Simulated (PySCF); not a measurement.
**Frontier levels across methods**

C3H7NO2.
Cartesian coordinates in Å at the PBE0-D3(BJ)/def2-SVP level; atoms count from 1:
```xyz
13
C3H7NO2 angstrom
C     -0.884   -0.696   -0.532
C     -0.073    0.524   -0.915
C      1.420    0.265   -0.989
N     -0.304    1.609    0.113
O     -0.673    2.686   -0.290
O     -0.083    1.325    1.268
H     -0.566   -1.072    0.450
H     -1.959   -0.467   -0.491
H     -0.731   -1.487   -1.281
H     -0.440    0.972   -1.848
H      1.624   -0.489   -1.764
H      1.790   -0.113   -0.025
H      1.971    1.181   -1.247
```

Basis pcSseg-1 throughout (PySCF), one geometry. The structure is a single PBE0-D3(BJ)/def2-SVP conformer in the gas phase; no vibrational or solvent corrections.

Q: How do the orbital energies, the gap and the dipole change with the method?

A: 
```
method          kind  HOMO (eV)  LUMO (eV)  gap (eV)  μ (D)  SCF cycles
  BLYP           GGA      -6.55      -2.55      4.00   3.53          16
  OPBE           GGA      -6.59      -2.53      4.06   3.51          16
   PBE           GGA      -6.65      -2.65      4.00   3.53          16
  BP86           GGA      -6.79      -2.78      4.01   3.58          16
   LDA           LDA      -6.87      -2.95      3.92   3.63          15
    HF  Hartree–Fock     -12.28       2.84     15.12   4.45          12
```

The HOMO spans 5.73 eV, from BLYP down to HF, and the gap runs from 3.92 eV (LDA) to 15.12 eV (HF). The dipole ranges from 3.51 D (OPBE) to 4.45 D (HF). This basis has no diffuse functions.

Wall-clock times with 13 atoms in the input: HF/pcSseg-1 NMR shielding, 3.7 s; LDA/pcSseg-1 NMR shielding, 11 s; OPBE/pcSseg-1 NMR shielding, 14 s; BP86/pcSseg-1 NMR shielding, 14 s; BLYP/pcSseg-1 NMR shielding, 14 s; PBE/pcSseg-1 NMR shielding, 14 s. They ran on one thread of Arm Neoverse V2. Each time covers all that its run computed. The hosts were shared with other jobs.
